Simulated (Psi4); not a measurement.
# MP2/aug-cc-pVDZ run of CH2F2 (difluoromethane)

Aim: the energy change on altering one bond length of CH2F2 (difluoromethane) at MP2/aug-cc-pVDZ, from 2 runs. 

The results are computed with Psi4 1.11.

2 further runs of the same task are left out: 2 set aside as unsound or not needed.

### Step 1. The structure to begin with

CH2F2: 5 atoms, total charge 0, spin state singlet. SMILES: `FCF`. The coordinates come from a PBE0-D4/def2-TZVP relaxation.

Bond lengths: F1–C2 1.351 Å, C2–F3 1.351 Å, C2–H4 1.093 Å, C2–H5 1.094 Å. Angles: F1–C2–F3 108.6°, F1–C2–H4 108.8°, F1–C2–H5 108.8°, F3–C2–H4 108.8°, F3–C2–H5 108.8°, H4–C2–H5 113.0°.

### Step 2. The energy at MP2/aug-cc-pVDZ

job.inp reads:

```
memory 1.6 GB

molecule geom {
  0 1
  F     -2.02824305     0.36131564     1.31959575
  C      0.01908623    -0.03193637    -0.15552446
  F      2.06074634    -0.33863892     1.34775267
  H     -0.26966392    -1.76292550    -1.24627438
  H      0.31237173     1.63310132    -1.34378425
  units bohr
  symmetry c1
}

set {
  reference rhf
  puream true
  e_convergence 1e-09
  d_convergence 1e-08
  scf_type pk
  num_frozen_docc 3
  mp2_type conv
}

energy("mp2/aug-cc-pVDZ")
```

Command:

```
$ psi4 -n 1 job.inp job.out
```

job.out:

```text
[...]
  Running in c1 symmetry.
[...]
  Nuclear repulsion =   77.468210557766199
[...]
  Multiplicity = 1
[...]
  Nalpha       = 13
  Nbeta        = 13
[...]
    Number of basis functions: 87
[...]
   @RHF iter   1:  -237.88705707924595   -5.88432e-01   3.73285e-03 ADIIS/DIIS
[...]
   @RHF iter  10:  -237.93175299265147   -9.37916e-13   3.02972e-09 DIIS
[...]
    Orbital Energies [Eh]
    ---------------------
    Doubly Occupied:
       1A    -26.326360     2A    -26.326343     3A    -11.417547
       4A     -1.671103     5A     -1.609805     6A     -0.974338
       7A     -0.781184     8A     -0.773997     9A     -0.760394
      10A     -0.669203    11A     -0.634543    12A     -0.622453
      13A     -0.535212
[...]
  @RHF Final Energy:  -237.93175299265147
   => Energetics <=
    Nuclear Repulsion Energy =             77.4682105577661986
    One-Electron Energy =                -484.5949611807625388
    Two-Electron Energy =                 169.1949976303448580
    Total Energy =                       -237.9317529926514680
[...]
 Multipole Moments:
 ------------------------------------------------------------------------------------
     Multipole            Electronic (a.u.)      Nuclear  (a.u.)        Total (a.u.)
 ------------------------------------------------------------------------------------
 L = 1.  Multiply by 2.5417464519 to convert [e a0] to [Debye]
 Dipole X            :         -0.0034532            0.0050676            0.0016145
 Dipole Y            :          0.0508338           -0.0757344           -0.0249005
 Dipole Z            :          1.7547662           -2.6109082           -0.8561420
 Magnitude           :                                                    0.8565056
[...]
	SCS-MP2 Total Energy (a.u.)        :  -238.46858322476422
	SOS-MP2 Total Energy (a.u.)        :  -238.42022936205464
	SCSN-MP2 Total Energy (a.u.)       :  -238.18706138775798
[...]
	SOS-PI-MP2 Total Energy (a.u.)     :  -238.50164209028850
[...]
	MP2 Total Energy (a.u.)            :  -238.48387822194945
[...]
```

Run time: 8.7 s. Hardware: 1 thread of Intel Xeon Platinum 8259CL at 2.50GHz (Skylake/Cascade Lake), shared host; peak memory 0.44 GiB.

### Step 3. The distorted shape

ch2f2.xyz reads:

```xyz
5
CH2F2
F     -1.259544    -0.866143     1.452876
C     -0.176144    -1.074243     0.672276
F      0.904256    -1.236543     1.467776
H     -0.328944    -1.990243     0.095076
H      0.165300     0.864200    -0.711100
```

job.py reads:

```python
import psi4

psi4.set_memory('1600 MB')
psi4.set_num_threads(1)
psi4.core.set_output_file('run.log', False)

with open('ch2f2.xyz') as f:
    atoms = ''.join(f.readlines()[2:])
mol = psi4.geometry('0 1\n' + atoms + 'symmetry c1\nno_reorient\nno_com')

psi4.set_options({
    'puream': True,
    'e_convergence': 1e-09,
    'd_convergence': 1e-08,
    'scf_type': 'pk',
    'num_frozen_docc': 3,
    'mp2_type': 'conv',
})

e = psi4.energy("mp2/aug-cc-pVDZ")
print(f'total energy {e:.8f} hartree = {e * 27.211386:.5f} eV')
```

Command:

```
$ python job.py
```

run.log:

```text
[...]
  Running in c1 symmetry.
[...]
  Nuclear repulsion =   74.049094938264716
[...]
  Multiplicity = 1
[...]
  Nalpha       = 13
  Nbeta        = 13
[...]
    Number of basis functions: 87
[...]
   @RHF iter   1:  -237.66093601465923   -7.17325e-01   3.92839e-03 DIIS/ADIIS
[...]
   @RHF iter  11:  -237.71651539891533   -1.75078e-11   5.63516e-09 DIIS
[...]
    Orbital Energies [Eh]
    ---------------------
    Doubly Occupied:
       1A    -26.374131     2A    -26.374111     3A    -11.510967
       4A     -1.710154     5A     -1.649126     6A     -0.980169
       7A     -0.814829     8A     -0.798730     9A     -0.761266
      10A     -0.698748    11A     -0.673794    12A     -0.638384
      13A     -0.363149
[...]
  @RHF Final Energy:  -237.71651539891533
   => Energetics <=
    Nuclear Repulsion Energy =             74.0490949382647159
    One-Electron Energy =                -476.8361064488140073
    Two-Electron Energy =                 165.0704961116339575
    Total Energy =                       -237.7165153989153339
[...]
 Multipole Moments:
 ------------------------------------------------------------------------------------
     Multipole            Electronic (a.u.)      Nuclear  (a.u.)        Total (a.u.)
 ------------------------------------------------------------------------------------
 L = 1.  Multiply by 2.5417464519 to convert [e a0] to [Debye]
 Dipole X            :          8.2492097           -8.3489990           -0.0997893
 Dipole Y            :         49.4739494          -50.0695693           -0.5956199
 Dipole Z            :        -56.4499606           56.1314800           -0.3184806
 Magnitude           :                                                    0.6827524
[...]
	SCS-MP2 Total Energy (a.u.)        :  -238.29507940833298
	SOS-MP2 Total Energy (a.u.)        :  -238.24505157307107
	SCSN-MP2 Total Energy (a.u.)       :  -237.98066236909810
[...]
	SOS-PI-MP2 Total Energy (a.u.)     :  -238.33314093543035
[...]
	MP2 Total Energy (a.u.)            :  -238.30704571649744
[...]
```

The script printed:

```text
total energy -238.30704572 hartree = -6484.66501 eV
```

It took 7.5 s on 1 thread of Intel Xeon Platinum 8259CL at 2.50GHz (Skylake/Cascade Lake), shared host; peak memory 0.42 GiB.

### Step 4. Results

Level: MP2/aug-cc-pVDZ, 3 core orbitals frozen.

```
                                                         quantity          value
                                        first shape: total energy  -238.48388 Eh
                 first shape: HOMO energy (Hartree–Fock orbitals)      -14.56 eV
                 first shape: LUMO energy (Hartree–Fock orbitals)        0.93 eV
               first shape: HOMO–LUMO gap (Hartree–Fock orbitals)       15.50 eV
         first shape: correlation energy (3 core orbitals frozen)     -552.1 mEh
                                    distorted shape: total energy  -238.30705 Eh
             distorted shape: HOMO energy (Hartree–Fock orbitals)       -9.88 eV
             distorted shape: LUMO energy (Hartree–Fock orbitals)       -0.62 eV
           distorted shape: HOMO–LUMO gap (Hartree–Fock orbitals)        9.26 eV
     distorted shape: correlation energy (3 core orbitals frozen)     -590.5 mEh
energy change with the C2–H5 bond stretched from 1.094 to 2.406 Å       4.812 eV
```

**Reading.** One bond (distorted shape) is far stretched, which a spin-restricted single reference describes badly; perturbation theory on it can break down and give far too much correlation. With the C2–H5 bond stretched from 1.094 to 2.406 Å the energy rises by 4.81 eV (464 kJ/mol). The first shape isn't relaxed at this level, so the change isn't measured from a minimum. A restricted reference can't describe the breaking bond well at this length.
